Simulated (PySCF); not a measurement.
Consider `C1CCNC1` (C4H9N). Optimised structure (Å), atoms numbered from 1:
```
C    -0.2172   -1.1507    0.1406
C     1.1158   -0.3727    0.0893
C     0.6801    1.1078    0.0174
N    -0.6800    1.1256   -0.4959
C    -1.2941   -0.0445    0.1095
H    -0.3170   -1.8121   -0.7342
H    -0.3035   -1.7895    1.0325
H     1.6966   -0.6504   -0.8040
H     1.7585   -0.5729    0.9598
H     0.6757    1.5460    1.0310
H     1.3434    1.7339   -0.5974
H    -0.6538    0.9992   -1.5070
H    -2.2097   -0.3342   -0.4270
H    -1.5951    0.2136    1.1403
```

Energies: ωB97X-D3(BJ)/ma-def2-TZVP (PySCF, density fitting, integration grid level 2) on PBE0-D3(BJ)/def2-SVP structures. The prefix ma- adds one diffuse s and one diffuse p function on all atoms but H. ωB97X-D3(BJ) is ωB97X-V with D3(BJ) in place of VV10. Thermal corrections: PBE0-D3(BJ)/def2-SVP frequencies, unscaled, ideal gas at 298.15 K and 1 bar, quasi-RRHO entropy.

**Question.** What are the vertical and the adiabatic ionisation energy for forming the radical cation?

**Answer.** 8.98 eV vertical and 7.90 eV adiabatic, the latter with zero-point energy.

**Question.** Where does the unpaired spin of the relaxed radical cation sit?

**Answer.** N4 (amine nitrogen) 0.84 (intrinsic atomic orbital populations).

**Question.** What oxidation potential follows in acetonitrile (IEF-PCM), given that Fc+/Fc comes at 4.54 V absolute with this functional and basis?

**Answer.** In the gas phase ΔG of oxidation is 7.914 eV, and solvation is -16.0 kJ/mol for the parent and -250.4 kJ/mol for the product, so the absolute potential is 5.48 V, or 0.94 V against Fc+/Fc. Fc+/Fc in acetonitrile, 4.54 V, is ωB97X-D3(BJ)/ma-def2-TZVP on PBE0-D3(BJ)/def2-SVP structures with GFN2-xTB thermal terms. Benchmark calculations put it near 5.0 V in acetonitrile and DMSO, so it is about 0.5 V low, and the value against it can read up to that much too high. The solvent is electrostatics only, on gas-phase structures; the absolute scale refers to an electron at rest in vacuum.

**Question.** How far is −ε(HOMO) from the vertical value by ΔSCF?

**Answer.** −ε(HOMO) = 9.13 eV, which is 0.15 eV above the ΔSCF value.

Run time: the PySCF run behind this (14 atoms in its input) took 12 min on one thread of Arm Neoverse V2, with a peak memory of 0.82 GiB. The host was shared with other jobs, which can slow a run.
